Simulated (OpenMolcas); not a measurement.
# [PH2]− (phosphanide), step by step

We compute a series of 9 runs (HF/6-31G, CASSCF(8,6)/6-31G, CASPT2(8,6)/6-31G, CASPT2[IPEA 0](8,6)/6-31G, SC-NEVPT2(8,6)/6-31G, PC-NEVPT2(8,6)/6-31G, MC-PDFT[tPBE](8,6)/6-31G, MRCI(8,6)/6-31G, and more) of [PH2]− (phosphanide). 

Program for the calculation: OpenMolcas 26.06.

### Step 1. The molecule

The species is [PH2]− (3 atoms), meant as a singlet with charge -1. As SMILES, `[PH2-]`. The P1–H3 distance was set to 3.363 Å, away from the relaxed value. At this shape a bond of the SMILES string is far longer than usual.

Bond lengths: P1–H2 1.345 Å.

### Step 2. The energy at HF/6-31G (run 1)

coord.xyz reads:

```xyz
3

P      2.154066     0.311031     1.227904
H      1.760736     1.594831     1.147984
H     -0.604500    -0.696650    -0.410180
```

step1.inp reads:

```
* H2P Hartree-Fock
>>> EXPORT MOLCAS_PRINT=2

&GATEWAY
 BasLib=$CurrDir
 Coord=coord.xyz
 Basis=6-31G
 Group=NoSym

&SEWARD

&SCF
 Charge=-1
 PrOrbitals=1 1
```

The basis set 6-31G is read from a file made from the Basis Set Exchange's data (not shown).

Started as:

```
$ export MOLCAS_MEM=1860
$ pymolcas step1.inp > step1.log
```

Log:

```text
--- Start Module: gateway ---
[...]
--- Stop Module: gateway /rc=_RC_ALL_IS_WELL_ ---
--- Start Module: seward ---
[...]
      Basis functions           17
--- Stop Module: seward /rc=_RC_ALL_IS_WELL_ ---
--- Start Module: scf ---
[...]
       Convergence after  15 Iterations
[...]
::    Total SCF energy                               -341.6545605099
[...]
      Total spin, S                                     0.0000000000
[...]
      Total electronic charge=   18.000000
      Total            charge=   -1.000000
[...]
      Dipole Moment (debye):
      Origin of the operator (angstrom)=    2.0578    0.3195    1.1754
                   X=  6.5236E+00               Y=  3.5096E+00               Z=  3.9951E+00           Total=  8.4164E+00
      Center of Charge (angstrom)
[...]
--- Stop Module: scf /rc=_RC_ALL_IS_WELL_ ---
[...]
```

It took 1.4 s on 1 thread of Arm Neoverse V2, shared host; peak memory 0.37 GiB.

### Step 3. The energy at CASSCF(8,6)/6-31G (run 2)

coord.xyz is that of step 2.

step2.inp reads:

```
* H2P CASSCF

&GATEWAY
  BasLib
  $CurrDir
  Coord
  coord.xyz
  Basis
  6-31G
  Group
  NoSym

&SEWARD

&RASSCF
  FileOrb
  $CurrDir/step1.ScfOrb
  Spin
  1
  Nactel
  8 0 0
  Inactive
  5
  Ras2
  6
  OrbListing
  Nothing
  OrbAppear
  Compact
```

The basis set 6-31G is read from a file made from the Basis Set Exchange's data (not shown).

Started as:

```
$ export MOLCAS_MEM=1860
$ pymolcas step2.inp > step2.log
```

Log:

```text
--- Start Module: gateway ---
[...]
--- Stop Module: gateway /rc=_RC_ALL_IS_WELL_ ---
--- Start Module: seward ---
[...]
      Basis functions           17
--- Stop Module: seward /rc=_RC_ALL_IS_WELL_ ---
--- Start Module: rasscf ---
[...]
      Number of active orbitals                  6
[...]
      Spin quantum number                      0.0
[...]
      Active orbitals                            6
[...]
      Number of CSFs                           105
[...]
      Number of root(s) required                 1
[...]
      Convergence after 11 iterations
[...]
      printout of CI-coefficients larger than  0.05 for root  1
      energy=    -341.740697
      conf/sym  111111     Coeff  Weight
             1  222200  -0.84554 0.71494
             3  222020   0.52067 0.27110
            52  202202   0.09050 0.00819
            54  202022  -0.05560 0.00309
      Natural orbitals and occupation numbers for root  1
      sym 1:   1.997586   1.976801   1.998947   1.449966   0.551585   0.025117
      ************************************************************************************************************************
      *                                                    Final results                                                     *
[...]
::    RASSCF root number  1 Total energy:   -341.74069667
[...]
      Total electronic charge=   18.000000
      Total            charge=   -1.000000
[...]
      Dipole Moment (debye):
      Origin of the operator (angstrom)=    2.0578    0.3195    1.1754
                   X=  2.5029E-01               Y=  1.1259E+00               Z=  2.5998E-01           Total=  1.1824E+00
      Center of Charge (angstrom)
[...]
--- Stop Module: rasscf /rc=_RC_ALL_IS_WELL_ ---
[...]
```

It took 1.5 s on 1 thread of Arm Neoverse V2, shared host; peak memory 0.37 GiB.

### Step 4. The energy at CASPT2(8,6)/6-31G (run 3)

coord.xyz is that of step 3.

step3.inp reads:

```
&GATEWAY
  BasLib=$CurrDir
  Coord=coord.xyz
  Basis=6-31G
  Group=NoSym

&SEWARD

&RASSCF
  FileOrb=$CurrDir/step2.RasOrb
  Spin=1
  Nactel=8 0 0
  Inactive=5
  Ras2=6
  OrbListing=Nothing
  OrbAppear=Compact

&CASPT2
  IPEA=0.25
  Imaginary=0.1
  Frozen=5
```

The basis set 6-31G is read from a file made from the Basis Set Exchange's data (not shown).

Started as:

```
$ export MOLCAS_MEM=1860
$ pymolcas step3.inp > step3.log
```

Log:

```text
--- Start Module: gateway ---
[...]
--- Stop Module: gateway /rc=_RC_ALL_IS_WELL_ ---
[...]
      Basis functions           17
[...]
--- Start Module: rasscf ---
[...]
      Number of active orbitals                  6
[...]
      Spin quantum number                      0.0
[...]
      Active orbitals                            6
[...]
      Number of CSFs                           105
[...]
      Number of root(s) required                 1
[...]
      Convergence after  4 iterations
[...]
      printout of CI-coefficients larger than  0.05 for root  1
      energy=    -341.740697
      conf/sym  111111     Coeff  Weight
             1  222200  -0.84554 0.71494
             3  222020   0.52067 0.27110
            52  202202   0.09050 0.00819
            54  202022  -0.05560 0.00309
      Natural orbitals and occupation numbers for root  1
      sym 1:   1.997586   1.976801   1.998947   1.449964   0.551586   0.025117
      ************************************************************************************************************************
      *                                                    Final results                                                     *
[...]
::    RASSCF root number  1 Total energy:   -341.74069667
[...]
      Total electronic charge=   18.000000
      Total            charge=   -1.000000
[...]
      Dipole Moment (debye):
      Origin of the operator (angstrom)=    2.0578    0.3195    1.1754
                   X=  2.5028E-01               Y=  1.1259E+00               Z=  2.5997E-01           Total=  1.1823E+00
      Center of Charge (angstrom)
[...]
--- Stop Module: rasscf /rc=_RC_ALL_IS_WELL_ ---
--- Start Module: caspt2 ---
[...]
 ###    WARNING: User changed nr of frozen orbitals.                         ###
 ###############################################################################
[...]
      E2 (Variational):          -0.0283414470
      Total energy:            -341.7690381137
[...]
      Reference weight:           0.98358
[...]
::    CASPT2 Root  1     Total energy:   -341.76903811
[...]
--- Stop Module: caspt2 /rc=_RC_ALL_IS_WELL_ ---
[...]
```

Wall time 1.4 s (1 thread of Arm Neoverse V2, shared host); peak memory 0.37 GiB.

Runs 4 to 8 aren't shown in full; the table further down has their settings and results.

### Step 5. The energy at MRACPF(8,6)/6-31G (run 9)

coord.xyz is that of step 4.

step9.input reads:

```
&gateway
baslib = $CurrDir
coord = coord.xyz
basis = 6-31G
group = NoSym
&seward
&rasscf
fileorb = $CurrDir/step2.RasOrb
spin = 1
nactel = 8 0 0
inactive = 5
ras2 = 6
orblisting = Nothing
orbappear = Compact
&motra
lumorb
frozen = 5
&guga
electrons = 8
spin = 1
inactive = 0
active = 6
ciall = 1
&mrci
acpf
```

The basis set 6-31G is read from a file made from the Basis Set Exchange's data (not shown).

Started as:

```
$ export MOLCAS_MEM=1860
$ pymolcas step9.input > step9.log
```

Log:

```text
--- Start Module: gateway ---
[...]
--- Stop Module: gateway /rc=_RC_ALL_IS_WELL_ ---
[...]
      Basis functions           17
[...]
      Number of active orbitals                  6
[...]
      Spin quantum number                      0.0
[...]
      Active orbitals                            6
[...]
      Number of CSFs                           105
[...]
      Number of root(s) required                 1
[...]
      Convergence after  4 iterations
[...]
      printout of CI-coefficients larger than  0.05 for root  1
      energy=    -341.740697
      conf/sym  111111     Coeff  Weight
             1  222200  -0.84554 0.71494
             3  222020   0.52067 0.27110
            52  202202   0.09050 0.00819
            54  202022  -0.05560 0.00309
      Natural orbitals and occupation numbers for root  1
      sym 1:   1.997586   1.976801   1.998947   1.449964   0.551586   0.025117
      ************************************************************************************************************************
      *                                                    Final results                                                     *
[...]
::    RASSCF root number  1 Total energy:   -341.74069667
[...]
      Dipole Moment (debye):
      Origin of the operator (angstrom)=    2.0578    0.3195    1.1754
                   X=  2.5028E-01               Y=  1.1259E+00               Z=  2.5997E-01           Total=  1.1823E+00
      Center of Charge (angstrom)
[...]
      *** WARNING: Default frozen orbitals is overwritten by user input.
      *** Default values:   5
[...]
--- Start Module: guga ---
[...]
--- Stop Module: guga /rc=_RC_ALL_IS_WELL_ ---
--- Start Module: mrci ---
[...]
       USE THE DEFAULT ACPF G-VALUE GFAC=  0.25000000000000000
[...]
    MR ACPF CALCULATION.
[...]
            REFERENCE CI ENERGY:  -341.74069667
[...]
        ACPF CORRELATION ENERGY:    -0.03567497
                    ACPF ENERGY:  -341.77637164
[...]
      Total electronic charge=   18.000000
      Total            charge=   -1.000000
[...]
  ACPF State   1     Total energy:   -341.77637164
[...]
--- Stop Module: mrci /rc=_RC_ALL_IS_WELL_ ---
[...]
```

It took 1.7 s on 1 thread of Arm Neoverse V2, shared host; peak memory 0.37 GiB.

### Step 6. Overview of the runs

| run | level | active rule | inactive | energy (Eh) | wall time |
| --- | --- | --- | --- | --- | --- |
| 1 | HF/6-31G | – | – | -341.654561 | 1.4 s |
| 2 | CASSCF(8,6)/6-31G | full valence | 5 | -341.740697 | 1.5 s |
| 3 | CASPT2(8,6)/6-31G | full valence | 5 | -341.769038 | 1.4 s |
| 4 | CASPT2[IPEA 0](8,6)/6-31G | full valence | 5 | -341.769985 | 1.5 s |
| 5 | SC-NEVPT2(8,6)/6-31G | full valence | 5 | -341.764811 | 1.5 s |
| 6 | PC-NEVPT2(8,6)/6-31G | full valence | 5 | -341.765284 | 1.5 s |
| 7 | MC-PDFT[tPBE](8,6)/6-31G | full valence | 5 | -342.191580 | 1.6 s |
| 8 | MRCI(8,6)/6-31G | full valence | 5 | -341.775683 | 1.7 s |
| 9 | MRACPF(8,6)/6-31G | full valence | 5 | -341.776372 | 1.7 s |

### Step 7. Results

| quantity | value |
| --- | --- |
| run 9, MRACPF(8,6)/6-31G: total energy | -341.77637 Eh |

Below the HF energy at the same shape and in the same basis (6-31G): CASSCF(8,6) -86.1 mEh; CASPT2(8,6) -114.5 mEh; CASPT2[IPEA 0](8,6) -115.4 mEh; SC-NEVPT2(8,6) -110.3 mEh; PC-NEVPT2(8,6) -110.7 mEh; MRCI(8,6) -121.1 mEh. Active-space methods hold only the correlation inside their space unless a perturbation or CI step follows. All runs together took 14 s, the longest 1.7 s.
